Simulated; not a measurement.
Input (B3LYP-D3(BJ)/def2-TZVP):

Input:
```yaml
crystal:
  periodic: [false, false, false]
  atoms:
    - {symbol: B, position_ang: [0.58796144, 0.28727838, 0.11862470]}
    - {symbol: Cl, position_ang: [1.39300782, -0.91100787, -0.88783579]}
    - {symbol: Cl, position_ang: [-0.61998965, -0.34876974, 1.46410158]}
    - {symbol: Cl, position_ang: [-0.94594800, 1.17528397, -0.61115541]}
basis:
  gaussian:
    orbitals: def2-TZVP
hamiltonian:
  xc: b3lyp
  dispersion: d3bj
magnetization: {spin_polarized: true, initial_magnetization: 2}
phonons: {temperatures: {t_min: 298.15, t_max: 298.15, t_step: 100}}
```

Output:

```
WARN dft: RAYON_NUM_THREADS=1 ignored (pool sized by the plan → 1); use --threads N
Functional definition: B3LYP
integrals: 0.07 GiB planned
958 factors; their error is unknown
mean field: 0.82 GiB planned
mean field evaluation 1: about -38244.4215 eV, gradient 1.2e1 eV
mean field evaluation 2: about -38244.1856 eV, gradient 1.5e1 eV
mean field evaluation 4: about -38245.3612 eV, gradient 1.2e0 eV
mean field evaluation 8: about -38245.4568 eV, gradient 2.9e-2 eV
mean field evaluation 16: about -38245.4568 eV, gradient 2.1e-4 eV
mean field -38245.45681654 eV, -1405.4946143063 hartree, gradient 3.3e-5 eV, S^2 2.005653; 2 other end points of the search recorded, 0 dependent functions left out
the calculation of the forces begins
reference -38245.45705976 eV, -1405.4946232444 hartree; 29, 27 occupied and 113, 115 virtual orbitals, 958 factors
these checks for a lower state are left out or cut short: stability, starts, cluster_reference, orbital_swaps, neighbouring_geometries, increment
integrals: 0.07 GiB planned
958 factors; their error is unknown
mean field: 0.82 GiB planned
mean field evaluation 32: about -38245.4568 eV, gradient 1.7e-6 eV
mean field -38245.45675868 eV, -1405.4946121799 hartree, gradient 1.7e-6 eV, S^2 2.005653; 0 other end points of the search recorded, 0 dependent functions left out
the calculation of the forces begins
reference -38245.45700191 eV, -1405.4946211185 hartree; 29, 27 occupied and 113, 115 virtual orbitals, 958 factors
these checks for a lower state are left out or cut short: stability, starts, cluster_reference, orbital_swaps, neighbouring_geometries, increment
integrals: 0.07 GiB planned
958 factors; their error is unknown
mean field: 0.82 GiB planned
mean field -38245.45676793 eV, -1405.4946125197 hartree, gradient 1.9e-6 eV, S^2 2.005653; 0 other end points of the search recorded, 0 dependent functions left out
the calculation of the forces begins
reference -38245.45701114 eV, -1405.4946214574 hartree; 29, 27 occupied and 113, 115 virtual orbitals, 958 factors
these checks for a lower state are left out or cut short: stability, starts, cluster_reference, orbital_swaps, neighbouring_geometries, increment
integrals: 0.07 GiB planned
958 factors; their error is unknown
mean field: 0.82 GiB planned
mean field -38245.45678870 eV, -1405.4946132831 hartree, gradient 1.8e-6 eV, S^2 2.005654; 0 other end points of the search recorded, 0 dependent functions left out
the calculation of the forces begins
reference -38245.45703194 eV, -1405.4946222218 hartree; 29, 27 occupied and 113, 115 virtual orbitals, 958 factors
these checks for a lower state are left out or cut short: stability, starts, cluster_reference, orbital_swaps, neighbouring_geometries, increment
integrals: 0.07 GiB planned
958 factors; their error is unknown
mean field: 0.82 GiB planned
mean field -38245.45678813 eV, -1405.4946132619 hartree, gradient 2.0e-6 eV, S^2 2.005652; 0 other end points of the search recorded, 0 dependent functions left out
the calculation of the forces begins
reference -38245.45703133 eV, -1405.4946221994 hartree; 29, 27 occupied and 113, 115 virtual orbitals, 958 factors
these checks for a lower state are left out or cut short: stability, starts, cluster_reference, orbital_swaps, neighbouring_geometries, increment
integrals: 0.07 GiB planned
958 factors; their error is unknown
mean field: 0.82 GiB planned
mean field -38245.45670368 eV, -1405.4946101587 hartree, gradient 1.5e-6 eV, S^2 2.005652; 0 other end points of the search recorded, 0 dependent functions left out
the calculation of the forces begins
reference -38245.45694686 eV, -1405.4946190954 hartree; 29, 27 occupied and 113, 115 virtual orbitals, 958 factors
these checks for a lower state are left out or cut short: stability, starts, cluster_reference, orbital_swaps, neighbouring_geometries, increment
integrals: 0.07 GiB planned
958 factors; their error is unknown
mean field: 0.82 GiB planned
mean field evaluation 64: about -38245.4568 eV, gradient 1.8e-6 eV
mean field -38245.45683169 eV, -1405.4946148628 hartree, gradient 1.8e-6 eV, S^2 2.005654; 0 other end points of the search recorded, 0 dependent functions left out
the calculation of the forces begins
reference -38245.45707494 eV, -1405.4946238023 hartree; 29, 27 occupied and 113, 115 virtual orbitals, 958 factors
these checks for a lower state are left out or cut short: stability, starts, cluster_reference, orbital_swaps, neighbouring_geometries, increment
integrals: 0.07 GiB planned
958 factors; their error is unknown
mean field: 0.82 GiB planned
mean field -38245.45686039 eV, -1405.4946159176 hartree, gradient 2.9e-6 eV, S^2 2.005653; 0 other end points of the search recorded, 0 dependent functions left out
the calculation of the forces begins
reference -38245.45710363 eV, -1405.4946248565 hartree; 29, 27 occupied and 113, 115 virtual orbitals, 958 factors
these checks for a lower state are left out or cut short: stability, starts, cluster_reference, orbital_swaps, neighbouring_geometries, increment
integrals: 0.07 GiB planned
958 factors; their error is unknown
mean field: 0.82 GiB planned
mean field -38245.45674807 eV, -1405.4946117900 hartree, gradient 2.4e-6 eV, S^2 2.005653; 0 other end points of the search recorded, 0 dependent functions left out
the calculation of the forces begins
reference -38245.45699127 eV, -1405.4946207273 hartree; 29, 27 occupied and 113, 115 virtual orbitals, 958 factors
these checks for a lower state are left out or cut short: stability, starts, cluster_reference, orbital_swaps, neighbouring_geometries, increment
integrals: 0.07 GiB planned
958 factors; their error is unknown
mean field: 0.82 GiB planned
mean field -38245.45677284 eV, -1405.4946127003 hartree, gradient 2.8e-6 eV, S^2 2.005653; 0 other end points of the search recorded, 0 dependent functions left out
the calculation of the forces begins
reference -38245.45701604 eV, -1405.4946216376 hartree; 29, 27 occupied and 113, 115 virtual orbitals, 958 factors
these checks for a lower state are left out or cut short: stability, starts, cluster_reference, orbital_swaps, neighbouring_geometries, increment
integrals: 0.07 GiB planned
958 factors; their error is unknown
mean field: 0.82 GiB planned
mean field -38245.45684029 eV, -1405.4946151789 hartree, gradient 2.8e-6 eV, S^2 2.005653; 0 other end points of the search recorded, 0 dependent functions left out
the calculation of the forces begins
reference -38245.45708353 eV, -1405.4946241178 hartree; 29, 27 occupied and 113, 115 virtual orbitals, 958 factors
these checks for a lower state are left out or cut short: stability, starts, cluster_reference, orbital_swaps, neighbouring_geometries, increment
integrals: 0.07 GiB planned
958 factors; their error is unknown
mean field: 0.82 GiB planned
mean field evaluation 96: about -38245.4568 eV, gradient 2.8e-6 eV
mean field -38245.45680547 eV, -1405.4946138992 hartree, gradient 2.8e-6 eV, S^2 2.005650; 0 other end points of the search recorded, 0 dependent functions left out
the calculation of the forces begins
reference -38245.45704867 eV, -1405.4946228368 hartree; 29, 27 occupied and 113, 115 virtual orbitals, 958 factors
these checks for a lower state are left out or cut short: stability, starts, cluster_reference, orbital_swaps, neighbouring_geometries, increment
integrals: 0.07 GiB planned
958 factors; their error is unknown
mean field: 0.82 GiB planned
mean field -38245.45681043 eV, -1405.4946140817 hartree, gradient 2.8e-6 eV, S^2 2.005656; 0 other end points of the search recorded, 0 dependent functions left out
the calculation of the forces begins
reference -38245.45705367 eV, -1405.4946230203 hartree; 29, 27 occupied and 113, 115 virtual orbitals, 958 factors
these checks for a lower state are left out or cut short: stability, starts, cluster_reference, orbital_swaps, neighbouring_geometries, increment
integrals: 0.07 GiB planned
958 factors; their error is unknown
mean field: 0.82 GiB planned
mean field -38245.45685759 eV, -1405.4946158147 hartree, gradient 2.4e-6 eV, S^2 2.005658; 0 other end points of the search recorded, 0 dependent functions left out
the calculation of the forces begins
reference -38245.45710085 eV, -1405.4946247543 hartree; 29, 27 occupied and 113, 115 virtual orbitals, 958 factors
these checks for a lower state are left out or cut short: stability, starts, cluster_reference, orbital_swaps, neighbouring_geometries, increment
integrals: 0.07 GiB planned
958 factors; their error is unknown
mean field: 0.82 GiB planned
mean field -38245.45673478 eV, -1405.4946113014 hartree, gradient 2.4e-6 eV, S^2 2.005648; 0 other end points of the search recorded, 0 dependent functions left out
the calculation of the forces begins
reference -38245.45697795 eV, -1405.4946202379 hartree; 29, 27 occupied and 113, 115 virtual orbitals, 958 factors
Total energy: -38245.69759236 eV, -1405.5034626544 hartree
Atom 0 at     0.587961     0.287278     0.118625 Å, force     0.000075    -0.001883    -0.001394 eV/Å
Atom 1 at     1.393008    -0.911008    -0.887836 Å, force    -0.000921     0.001741     0.001423 eV/Å
Atom 2 at    -0.619990    -0.348770     1.464102 Å, force     0.000223     0.001004    -0.001285 eV/Å
Atom 3 at    -0.945948     1.175284    -0.611155 Å, force     0.000622    -0.000863     0.001256 eV/Å
Dipole moment:    -0.267483     0.053005     0.080940 e Å
Vibrations: 190.00 223.09 297.83 409.22 511.85 806.87 cm⁻¹, zero-point energy 0.151190 eV
```
